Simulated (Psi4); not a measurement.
# UBP86/def2-TZVP (sweep point 7) run of O2 (oxygen)

Aim: the vertical electron affinity of O2 (oxygen) at UBP86/def2-TZVP (sweep point 7), from 2 runs. 

The results are computed with Psi4 1.11.

4 further runs of the same task are left out: 4 set aside as unsound or not needed.

## (1) The structure to begin with

The species is O2 (2 atoms), meant as a triplet with charge 0. As SMILES, `O=O`. The coordinates come from a PBE0-D4/def2-TZVP relaxation.

Bond lengths: O1–O2 1.193 Å.

## (2) The energy at UBP86/def2-TZVP (sweep point 7)

job.dat reads:

```
memory 1600 mb

molecule {
  0 3
  O      0.96290995    -0.31152135     0.49595862
  O     -0.96290995     0.31152135    -0.49595862
  units bohr
  symmetry c1
}

set basis def2-TZVP
set reference uks
set puream true
set scf_type pk
set dft_radial_points 150
set dft_spherical_points 974
set maxiter 100

energy_value, wavefunction = energy('bp86', return_wfn=True)
print_variables()
```

Command:

```
$ psi4 -i job.dat -o job.out -n 1
```

job.out:

```text
[...]
  Running in c1 symmetry.
[...]
  Nuclear repulsion =   28.392993031497380
[...]
  Multiplicity = 3
[...]
  Nalpha       = 9
  Nbeta        = 7
[...]
    Number of basis functions: 62
[...]
   @UKS iter   1:  -150.37036710749649   -2.20453e-01   4.71269e-03 DIIS/ADIIS
[...]
   @UKS iter   6:  -150.39786612047817   -4.46557e-08   7.29233e-07 DIIS
[...]
   @S^2 Observed:                2.004184182E+00
[...]
    Orbital Energies [Eh]
    ---------------------
    Alpha Occupied:
       1A    -18.919898     2A    -18.919860     3A     -1.221838
       4A     -0.749259     5A     -0.504025     6A     -0.504025
       7A     -0.500436     8A     -0.246881     9A     -0.246881
    Alpha Virtual:
      10A      0.137243    11A      0.282195    12A      0.336480
      13A      0.336480    14A      0.374037    15A      0.397336
      16A      0.447256    17A      0.447256    18A      0.704900
      19A      1.134145    20A      1.134145    21A      1.227391
      22A      1.227391    23A      1.535968    24A      1.535968
      25A      1.760818    26A      2.008968    27A      2.008968
[...]
  @UKS Final Energy:  -150.39786612047817
   => Energetics <=
    Nuclear Repulsion Energy =             28.3929930314973795
    One-Electron Energy =                -262.5485198119635584
    Two-Electron Energy =                 100.8199878204163724
    DFT Exchange-Correlation Energy =     -17.0623271604283815
    Empirical Dispersion Energy =           0.0000000000000000
    VV10 Nonlocal Energy =                  0.0000000000000000
    Total Energy =                       -150.3978661204781702
[...]
 Multipole Moments:
 ------------------------------------------------------------------------------------
     Multipole            Electronic (a.u.)      Nuclear  (a.u.)        Total (a.u.)
 ------------------------------------------------------------------------------------
 L = 1.  Multiply by 2.5417464519 to convert [e a0] to [Debye]
 Dipole X            :          0.0000000            0.0000000            0.0000000
 Dipole Y            :         -0.0000000            0.0000000           -0.0000000
 Dipole Z            :          0.0000000            0.0000000            0.0000000
 Magnitude           :                                                    0.0000000
[...]
```

Run time: 8.1 s. Hardware: 1 thread of Intel Xeon at 2.70GHz, shared host; peak memory 0.7 GiB.

## (3) The doublet anion at the same level

calc.inp reads:

```
memory 1600 mb

molecule molecule1 {
  -1 2
  O      0.96290995    -0.31152135     0.49595862
  O     -0.96290995     0.31152135    -0.49595862
  units au
  symmetry c1
}

set globals {
  basis def2-TZVP
  reference uks
  puream true
  scf_type pk
  dft_radial_points 150
  dft_spherical_points 974
  maxiter 100
}

e = energy("bp86")
print_variables()
```

Command:

```
$ psi4 calc.inp calc.out -n 1
```

calc.out:

```text
[...]
  Running in c1 symmetry.
[...]
  Nuclear repulsion =   28.392993031497380
[...]
  Multiplicity = 2
[...]
  Nalpha       = 9
  Nbeta        = 8
[...]
    Number of basis functions: 62
[...]
   @UKS iter   1:  -150.18299645172189   -3.30820e-02   1.12268e-02 DIIS/ADIIS
[...]
   @UKS iter   7:  -150.37677654649372   -3.79589e-08   6.94065e-07 DIIS
[...]
   @S^2 Observed:                7.519084897E-01
[...]
    Orbital Energies [Eh]
    ---------------------
    Alpha Occupied:
       1A    -18.470438     2A    -18.470397     3A     -0.799317
       4A     -0.335826     5A     -0.110082     6A     -0.101031
       7A     -0.072433     8A      0.148018     9A      0.188369
    Alpha Virtual:
      10A      0.467295    11A      0.585809    12A      0.627755
      13A      0.645008    14A      0.683429    15A      0.724008
      16A      0.725784    17A      0.742013    18A      0.993238
      19A      1.520947    20A      1.521009    21A      1.602529
      22A      1.629051    23A      1.923694    24A      1.923713
      25A      2.122802    26A      2.369113    27A      2.385395
[...]
  @UKS Final Energy:  -150.37677654649372
   => Energetics <=
    Nuclear Repulsion Energy =             28.3929930314973795
    One-Electron Energy =                -269.0276691362430483
    Two-Electron Energy =                 107.6874185951025993
    DFT Exchange-Correlation Energy =     -17.4295190368506390
    Empirical Dispersion Energy =           0.0000000000000000
    VV10 Nonlocal Energy =                  0.0000000000000000
    Total Energy =                       -150.3767765464937156
[...]
 Multipole Moments:
 ------------------------------------------------------------------------------------
     Multipole            Electronic (a.u.)      Nuclear  (a.u.)        Total (a.u.)
 ------------------------------------------------------------------------------------
 L = 1.  Multiply by 2.5417464519 to convert [e a0] to [Debye]
 Dipole X            :         -0.0000000            0.0000000           -0.0000000
 Dipole Y            :         -0.0000000            0.0000000           -0.0000000
 Dipole Z            :         -0.0000000            0.0000000           -0.0000000
 Magnitude           :                                                    0.0000000
[...]
```

Wall time 9.9 s (1 thread of Intel Xeon at 2.70GHz, shared host); peak memory 0.7 GiB.

## (4) Summary of results

Level: UBP86/def2-TZVP (sweep point 7).

```
                                         quantity          value
                         triplet O2: total energy  -150.39787 Eh
                        triplet O2: dipole moment         0.00 D
   triplet O2: HOMO energy (highest over α and β)       -6.72 eV
    triplet O2: LUMO energy (lowest over α and β)       -4.43 eV
                                 triplet O2: ⟨S²⟩          2.004
                      doublet anion: total energy  -150.37678 Eh
doublet anion: HOMO energy (highest over α and β)        5.45 eV
 doublet anion: LUMO energy (lowest over α and β)        5.78 eV
                              doublet anion: ⟨S²⟩          0.752
vertical electron affinity (to the doublet anion)      -0.574 eV
```

**Reading.** The anion lies 0.57 eV (13.2 kcal/mol) above the neutral: the electron isn't bound at this level, and such a value depends on the basis. Without diffuse functions anions come out too high. The HOMO (doublet anion) lies at positive energy, 5.45 eV, as semi-local functionals often give for anions; only total energies tell whether the electron is bound.
